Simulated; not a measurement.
Born–Oppenheimer molecular dynamics of H₇NSi (9 atoms, charge 0, multiplicity 1). It starts at the highest image of a converged band. Of that band: A structure lower than the last end lies on the path between it and the top, so the climb from that side starts below the end, which may itself be a saddle point or a shallow side well. Neighbouring images differ by up to 1.8 eV, so the band resolves the path poorly. A vibrational analysis at the climbing image gives one clearly imaginary mode, 1236i cm⁻¹: a first-order saddle point.

Computed with an electronic-structure code, RKS revPBE-D4/def2-TZVP.

```
ensemble                      : NVE (velocity Verlet)
time step                     : 0.5 fs
steps asked                   : 200
starting velocities drawn for : 100 K
seed                          : 9097
```

Frames 0.5 fs apart, positions in Å, forces in eV/Å.

Velocities at 40 fs (Å/ps):

```
Si 9.65 0.53 -8.51
H 16.60 14.81 13.96
H 20.68 -13.98 -15.55
H 23.02 14.66 21.51
H -23.10 -17.29 15.31
N -17.47 -0.77 13.42
H -3.04 -3.90 20.82
H -1.77 -5.98 11.83
H -58.58 7.79 -17.15
```

```xyz
9
Properties=species:S:1:pos:R:3:forces:R:3 time_fs=40 energy_less_start_eV=-0.934 T=1133
Si -0.071 -0.019 -0.164 0.80 0.59 -3.08
H 0.328 -0.619 1.028 0.57 -0.71 1.79
H 1.156 0.635 -0.800 0.01 -0.16 0.31
H -1.050 1.034 -0.442 -0.14 0.52 -0.18
H -0.336 -1.067 -1.240 -0.21 -0.01 0.48
N -2.155 0.175 1.266 -0.47 0.24 1.23
H -2.604 -0.270 0.477 -0.55 -0.08 -0.28
H -2.184 1.188 1.107 -0.15 -0.27 0.03
H -2.709 -0.018 2.118 0.15 -0.12 -0.31
9
Properties=species:S:1:pos:R:3:forces:R:3 time_fs=40.5 energy_less_start_eV=-0.982 T=1185
Si -0.066 -0.019 -0.168 0.93 0.45 -2.84
H 0.337 -0.613 1.037 0.48 -0.59 1.57
H 1.166 0.628 -0.808 -0.04 -0.19 0.30
H -1.038 1.042 -0.432 -0.16 0.53 -0.16
H -0.348 -1.075 -1.231 -0.20 0.03 0.48
N -2.164 0.174 1.273 -0.39 0.19 1.33
H -2.607 -0.272 0.487 -0.60 -0.14 -0.51
H -2.185 1.185 1.113 -0.16 -0.16 0.00
H -2.738 -0.014 2.109 0.14 -0.11 -0.18
9
Properties=species:S:1:pos:R:3:forces:R:3 time_fs=41 energy_less_start_eV=-1.033 T=1242
Si -0.061 -0.019 -0.173 1.05 0.29 -2.50
H 0.347 -0.608 1.050 0.37 -0.44 1.27
H 1.177 0.620 -0.814 -0.08 -0.21 0.29
H -1.027 1.051 -0.421 -0.17 0.51 -0.14
H -0.360 -1.084 -1.222 -0.19 0.05 0.48
N -2.173 0.174 1.280 -0.34 0.09 1.36
H -2.610 -0.275 0.496 -0.60 -0.17 -0.67
H -2.186 1.181 1.119 -0.17 -0.03 -0.04
H -2.767 -0.011 2.099 0.13 -0.10 -0.04
9
Properties=species:S:1:pos:R:3:forces:R:3 time_fs=41.5 energy_less_start_eV=-1.084 T=1298
Si -0.056 -0.019 -0.177 1.16 0.14 -2.10
H 0.358 -0.604 1.066 0.25 -0.27 0.92
H 1.187 0.612 -0.820 -0.12 -0.23 0.28
H -1.017 1.061 -0.412 -0.15 0.48 -0.12
H -0.373 -1.092 -1.211 -0.18 0.08 0.47
N -2.182 0.174 1.287 -0.33 -0.06 1.31
H -2.615 -0.278 0.503 -0.56 -0.16 -0.75
H -2.188 1.177 1.125 -0.17 0.10 -0.08
H -2.795 -0.008 2.090 0.11 -0.09 0.09
9
Properties=species:S:1:pos:R:3:forces:R:3 time_fs=42 energy_less_start_eV=-1.130 T=1348
Si -0.051 -0.018 -0.182 1.25 0.01 -1.67
H 0.370 -0.600 1.084 0.12 -0.09 0.54
H 1.196 0.603 -0.826 -0.14 -0.24 0.26
H -1.006 1.073 -0.402 -0.13 0.42 -0.10
H -0.386 -1.101 -1.200 -0.17 0.10 0.45
N -2.191 0.173 1.294 -0.37 -0.24 1.19
H -2.622 -0.281 0.509 -0.47 -0.10 -0.75
H -2.190 1.174 1.131 -0.17 0.22 -0.11
H -2.823 -0.005 2.081 0.09 -0.07 0.20
9
Properties=species:S:1:pos:R:3:forces:R:3 time_fs=42.5 energy_less_start_eV=-1.168 T=1391
Si -0.046 -0.018 -0.188 1.31 -0.10 -1.24
H 0.382 -0.597 1.103 -0.01 0.07 0.17
H 1.206 0.594 -0.830 -0.16 -0.25 0.23
H -0.997 1.085 -0.393 -0.09 0.35 -0.08
H -0.399 -1.109 -1.187 -0.16 0.11 0.42
N -2.200 0.173 1.302 -0.45 -0.45 1.01
H -2.629 -0.284 0.512 -0.35 -0.01 -0.66
H -2.193 1.171 1.136 -0.18 0.32 -0.14
H -2.851 -0.002 2.072 0.08 -0.05 0.29
9
Properties=species:S:1:pos:R:3:forces:R:3 time_fs=43 energy_less_start_eV=-1.197 T=1422
Si -0.041 -0.018 -0.193 1.35 -0.18 -0.82
H 0.393 -0.593 1.123 -0.13 0.21 -0.17
H 1.215 0.584 -0.835 -0.17 -0.25 0.20
H -0.987 1.099 -0.384 -0.04 0.27 -0.07
H -0.413 -1.116 -1.173 -0.15 0.13 0.39
N -2.209 0.173 1.310 -0.57 -0.65 0.80
H -2.638 -0.287 0.514 -0.20 0.12 -0.52
H -2.196 1.169 1.141 -0.18 0.38 -0.15
H -2.879 0.001 2.064 0.09 -0.02 0.35
9
Properties=species:S:1:pos:R:3:forces:R:3 time_fs=43.5 energy_less_start_eV=-1.216 T=1443
Si -0.035 -0.017 -0.198 1.35 -0.22 -0.43
H 0.405 -0.590 1.142 -0.23 0.33 -0.48
H 1.224 0.574 -0.838 -0.17 -0.25 0.16
H -0.977 1.113 -0.375 0.02 0.17 -0.05
H -0.428 -1.124 -1.159 -0.14 0.13 0.36
N -2.218 0.172 1.318 -0.71 -0.82 0.57
H -2.646 -0.291 0.515 -0.05 0.25 -0.34
H -2.200 1.167 1.146 -0.19 0.39 -0.16
H -2.907 0.004 2.056 0.11 0.01 0.38
9
Properties=species:S:1:pos:R:3:forces:R:3 time_fs=44 energy_less_start_eV=-1.226 T=1455
Si -0.030 -0.017 -0.204 1.33 -0.23 -0.08
H 0.416 -0.585 1.161 -0.31 0.42 -0.74
H 1.232 0.563 -0.842 -0.16 -0.25 0.12
H -0.968 1.127 -0.366 0.08 0.07 -0.04
H -0.442 -1.131 -1.143 -0.13 0.14 0.32
N -2.228 0.172 1.326 -0.86 -0.94 0.34
H -2.655 -0.293 0.515 0.10 0.38 -0.15
H -2.204 1.167 1.150 -0.19 0.35 -0.15
H -2.934 0.006 2.050 0.15 0.05 0.38
9
Properties=species:S:1:pos:R:3:forces:R:3 time_fs=44.5 energy_less_start_eV=-1.230 T=1459
Si -0.024 -0.017 -0.209 1.27 -0.22 0.24
H 0.426 -0.579 1.177 -0.38 0.49 -0.95
H 1.240 0.551 -0.845 -0.14 -0.24 0.07
H -0.958 1.142 -0.357 0.15 -0.03 -0.03
H -0.457 -1.138 -1.127 -0.12 0.14 0.28
N -2.237 0.171 1.334 -1.01 -1.00 0.15
H -2.664 -0.295 0.515 0.23 0.49 0.03
H -2.208 1.167 1.154 -0.20 0.27 -0.14
H -2.961 0.009 2.045 0.21 0.09 0.35
9
Properties=species:S:1:pos:R:3:forces:R:3 time_fs=45 energy_less_start_eV=-1.230 T=1459
Si -0.018 -0.016 -0.214 1.20 -0.19 0.52
H 0.436 -0.572 1.191 -0.44 0.54 -1.12
H 1.247 0.539 -0.847 -0.12 -0.23 0.02
H -0.948 1.157 -0.349 0.20 -0.13 -0.03
H -0.473 -1.144 -1.110 -0.11 0.15 0.24
N -2.247 0.170 1.343 -1.15 -0.99 -0.02
H -2.672 -0.295 0.514 0.34 0.57 0.18
H -2.213 1.169 1.158 -0.21 0.16 -0.10
H -2.987 0.012 2.040 0.27 0.12 0.31
9
Properties=species:S:1:pos:R:3:forces:R:3 time_fs=45.5 energy_less_start_eV=-1.229 T=1459
Si -0.012 -0.016 -0.220 1.12 -0.16 0.76
H 0.444 -0.564 1.203 -0.48 0.58 -1.25
H 1.254 0.526 -0.850 -0.08 -0.21 -0.03
H -0.937 1.171 -0.340 0.26 -0.23 -0.02
H -0.488 -1.150 -1.092 -0.10 0.15 0.20
N -2.257 0.168 1.351 -1.27 -0.93 -0.15
H -2.679 -0.294 0.514 0.42 0.62 0.29
H -2.219 1.170 1.161 -0.21 0.02 -0.06
H -3.013 0.016 2.036 0.35 0.16 0.25
```

Of the whole run (100 fs, mean temperature of the second half 1672 K): The conserved energy stayed within 0.073 meV per atom of its start (net change 0.01 meV per atom), so the integration is sound. The kinetic energy rose, since the run started high on the potential surface and went downhill. It ends in pieces (H3N + H4Si), so much of that is their flight and rotation, not heat. A run of 0.1 ps of so small a system gives no equilibrium averages. The orbitals stay closed-shell, which can raise the energy where a bond breaks towards radicals; this wasn't checked here.

Time of the run: 120 s on 4 threads of Arm Neoverse V1, on a shared host, peak memory 0.16 GiB.
